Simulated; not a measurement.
in.yaml

```yaml
crystal:
  periodic: [false, false, false]
  atoms:
    - {symbol: Al, position_ang: [0.000000, 0.000000, 0.187600]}
    - {symbol: P, position_ang: [0.000000, 0.000000, -1.956600]}
    - {symbol: H, position_ang: [0.000000, 0.000000, 1.769000]}
basis:
  gaussian: {orbitals: def2-mTZVP}
magnetization: {spin_polarized: false, initial_magnetization: 3}
correlation: {method: ccsd, electrons: valence}
output: {forces: true}
```

```sh
$ dft run in.yaml --threads 1 --pin off --events-out ev --progress --plain --max-ram 2393MiB
```

The program prints:

```
402 factors; integrals over basis functions are off by at most 1.2e-3 eV
mean field evaluation 1: about -15866.1904 eV, gradient 7.1e0 eV
mean field evaluation 2: about -15866.3041 eV, gradient 7.4e0 eV
mean field evaluation 4: about -15866.7896 eV, gradient 9.4e-1 eV
mean field evaluation 8: about -15866.8015 eV, gradient 2.4e-1 eV
mean field evaluation 16: about -15866.8718 eV, gradient 7.0e-1 eV
mean field evaluation 32: about -15867.2938 eV, gradient 1.7e-6 eV
mean field evaluation 64: about -15866.8021 eV, gradient 2.8e-5 eV
mean field evaluation 96: about -15866.8021 eV, gradient 1.9e-6 eV
mean field evaluation 128: about -15867.2775 eV, gradient 1.7e-2 eV
mean field evaluation 160: about -15867.2773 eV, gradient 4.8e-2 eV
...
mean field evaluation 576: about -15865.2095 eV, gradient 2.6e-1 eV
mean field -15867.29378776 eV, -583.1122914621 hartree, gradient 3.9e-6 eV, S^2 3.750000; 17 other end points of the search recorded, 0 dependent functions left out
mean field evaluation 608: about -15866.9641 eV, gradient 8.9e-3 eV
mean field evaluation 640: about -15866.6001 eV, gradient 4.4e0 eV
mean field evaluation 672: about -15867.4878 eV, gradient 7.8e-1 eV
determinant -15867.29378776 eV, -583.1122914621 hartree, with singles and doubles -15871.12789082 eV, -583.2531921507 hartree
determinant -15867.27754915 eV, -583.1116947041 hartree, with singles and doubles -15871.15279566 eV, -583.2541073868 hartree
determinant -15866.80213487 eV, -583.0942235517 hartree, with singles and doubles -15870.85405181 eV, -583.2431287529 hartree
determinant -15865.56563904 eV, -583.0487831679 hartree, with singles and doubles -15869.50944442 eV, -583.1937153426 hartree
determinant -15865.56396846 eV, -583.0487217752 hartree, with singles and doubles -15869.51389030 eV, -583.1938787256 hartree
determinant -15865.24094094 eV, -583.0368507329 hartree, with singles and doubles -15869.16606466 eV, -583.1810963691 hartree
determinant -15865.21242826 eV, -583.0358029112 hartree, with singles and doubles -15869.17766676 eV, -583.1815227386 hartree
determinant -15865.11469795 eV, -583.0322113887 hartree, with singles and doubles -15869.33712238 eV, -583.1873826245 hartree
determinant -15867.29378776 eV, -583.1122914621 hartree, with singles and doubles -15871.14982754 eV, -583.2539983104 hartree
determinant -15867.27754915 eV, -583.1116947041 hartree, with singles and doubles -15871.15458528 eV, -583.2541731541 hartree
determinant -15866.80213487 eV, -583.0942235517 hartree, with singles and doubles -15870.85508170 eV, -583.2431666005 hartree
10 core orbitals not correlated: weight in the atoms' cores, before any rotation towards them, 1.000 or more for the frozen orbitals, at most 0.000 for the correlated occupied ones
reference -15867.27754915 eV, -583.1116947041 hartree; 6, 3 occupied and 31, 34 virtual orbitals, 402 factors
second order -2.97444428 eV of doubles, -0.10744582 eV of singles
cycle   1  -3.87703642 eV  change   -2.8e-7 eV  update   2.8e-6
cycle   2  -3.87703701 eV  change   -5.8e-7 eV  update   2.5e-6
cycle   3  -3.87703717 eV  change   -1.7e-7 eV  update   2.1e-6
cycle   4  -3.87703662 eV  change    5.5e-7 eV  update   1.9e-6
cycle   5  -3.87703671 eV  change   -9.0e-8 eV  update   1.2e-6
cycle   6  -3.87703695 eV  change   -2.4e-7 eV  update   5.7e-7
the calculation of the forces begins
Total energy: -15871.15458610 eV, -583.2541731842 hartree
Atom 0 at     0.000000     0.000000     0.187600 Å, force    -0.000004    -0.000000     3.523500 eV/Å
Atom 1 at     0.000000     0.000000    -1.956600 Å, force     0.000002     0.000000    -3.532132 eV/Å
Atom 2 at     0.000000     0.000000     1.769000 Å, force     0.000002     0.000000     0.008632 eV/Å
Dipole moment:     0.000001     0.000000    -0.081547 e Å
```

Forces (eV/Å):
```
Al   0.000  0.000  3.524
P    0.000  0.000 -3.532
H    0.000  0.000  0.009
```

Ran on 1 thread of Intel Xeon, shared host: 18 s wall, 0.13 GiB peak host memory.
